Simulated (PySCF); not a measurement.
Ground-state electric properties of a mixed set of molecules.

All values: CAM-B3LYP/def2-SVPD (PySCF) at PBE0-D3(BJ)/def2-SVP geometries, gas phase, one conformer each. Core orbitals are frozen in the response; Δα² is half the sum of the squared differences of the principal polarisabilities. The calculation is non-relativistic, for germanium and bromine too.

(1) Rank by polarisability anisotropy Δα, highest first.
A. `[CH2:1]=[CH:2][SiH2:3][NH2:4]` with C1–C2–Si3–N4 125°, C2–Si3–N4–H 161° and -58°
B. `FC1=CC=CC=C1`
C. `[CH2:1]=[N:2][c:3]1[cH:4][cH:5][s:6][cH:7]1` with C1–N2–C3–C4 144°
D. `[CH3:1][NH:2][GeH2:3][SiH2:4][SiH3:5]` with C1–N2–Ge3–Si4 67°, N2–Ge3–Si4–Si5 34°
E. `[CH3:1][C@@:2]1([F:3])[CH2:4][CH2:5][SiH2:6][C@H:7]([C:8]#[N:9])[CH2:10]1` with C1–C2–C4–C5 65°, C2–C4–C5–Si6 56°, C4–C5–Si6–C7 -45°, C5–Si6–C7–C8 170°
F. `[CH:1]#[C:2][c:3]1[cH:4][cH:5][c:6]([CH:7]=[O:8])[cH:9][cH:10]1` with C5–C6–C7–O8 179°

(2) Rank by mean static polarisability, highest first.
A. `C#Cc1ccc(C=O)cc1`
B. `C=Nc1ccsc1`
C. `C[C@@]1(F)CC[SiH2][C@H](C#N)C1`
D. `Fc1ccccc1`
E. `CCN=C=S`
F. `C=C[SiH2]N`

(3) Rank by HOMO energy, highest first.
A. `C(=C)[SiH2]N`
B. `C[C@]1(F)C[C@H]([SiH2]CC1)C#N`
C. `C[NH][GeH2][SiH2][SiH3]`
D. `CCN=C=S`
E. `C#Cc1ccc(C=O)cc1`
F. `CCCBr`

Results:

(1) F (16.21 Å³), C (8.17 Å³), B (5.68 Å³), E (4.36 Å³), D (3.79 Å³), A (3.35 Å³).

(2) A (16.89 Å³), C (16.05 Å³), B (12.58 Å³), E (10.32 Å³), D (9.98 Å³), F (9.04 Å³).

(3) C (-8.00 eV), D (-8.23 eV), E (-8.48 eV), A (-8.78 eV), F (-9.20 eV), B (-9.80 eV).

All values together:

| SMILES | formula | μ (D) | HOMO (eV) | LUMO (eV) | α (Å³) | Δα (Å³) | electrons | α per electron (Å³) | ΔSCF removal energy (eV) |
| --- | --- | --- | --- | --- | --- | --- | --- | --- | --- |
| CCCBr | C3H7Br | 2.23 | -9.20 | 0.75 | 9.08 | 3.56 | 60 | 0.151 | – |
| CCN=C=S | C3H5NS | 4.01 | -8.23 | 0.94 | 10.32 | 8.19 | 46 | 0.224 | 9.20 |
| C#Cc1ccc(C=O)cc1 | C9H6O | 3.16 | -8.48 | -1.33 | 16.89 | 16.21 | 68 | 0.248 | – |
| C=C[SiH2]N | C2H7NSi | 0.97 | -8.78 | 0.59 | 9.04 | 3.35 | 40 | 0.226 | 9.71 |
| C[NH][GeH2][SiH2][SiH3] | CH11GeNSi2 | 1.00 | -8.00 | 0.65 | 16.92 | 3.79 | 84 | 0.201 | 8.63 |
| Fc1ccccc1 | C6H5F | 1.56 | -8.49 | 0.49 | 9.98 | 5.68 | 50 | 0.200 | 9.31 |
| C[C@@]1(F)CC[SiH2][C@H](C#N)C1 | C7H12FNSi | 4.92 | -9.80 | 0.74 | 16.05 | 4.36 | 84 | 0.191 | 10.47 |
| C=Nc1ccsc1 | C5H5NS | 1.26 | -7.84 | -0.16 | 12.58 | 8.17 | 58 | 0.217 | 8.55 |

Conformers: `[CH3:1][CH2:2][CH2:3][Br:4]` with C1–C2–C3–Br4 180°; `[CH3:1][CH2:2][N:3]=[C:4]=[S:5]` with C1–C2–N3–C4 -1°; `[CH:1]#[C:2][c:3]1[cH:4][cH:5][c:6]([CH:7]=[O:8])[cH:9][cH:10]1` with C5–C6–C7–O8 179°; `[CH2:1]=[CH:2][SiH2:3][NH2:4]` with C1–C2–Si3–N4 125°, C2–Si3–N4–H 161° and -58°; `[CH3:1][NH:2][GeH2:3][SiH2:4][SiH3:5]` with C1–N2–Ge3–Si4 67°, N2–Ge3–Si4–Si5 34°; `[CH3:1][C@@:2]1([F:3])[CH2:4][CH2:5][SiH2:6][C@H:7]([C:8]#[N:9])[CH2:10]1` with C1–C2–C4–C5 65°, C2–C4–C5–Si6 56°, C4–C5–Si6–C7 -45°, C5–Si6–C7–C8 170°; `[CH2:1]=[N:2][c:3]1[cH:4][cH:5][s:6][cH:7]1` with C1–N2–C3–C4 144°.

A dash marks a removal energy that wasn't run or isn't settled.

**Question.** By how much does the ΔSCF value exceed −ε(HOMO) over the species that have both?

**Answer.** By 0.62 to 0.96 eV, 0.79 eV on average, over 6 species.

Time and hardware: 8 timed runs behind this (TDDFT CAM-B3LYP/def2-SVPD; inputs of 10 to 22 atoms) needed 38 s to 17 min of wall time each (median 75 s), on one thread of Arm Neoverse V1 (where recorded). Some hosts were shared, so the times are rough.
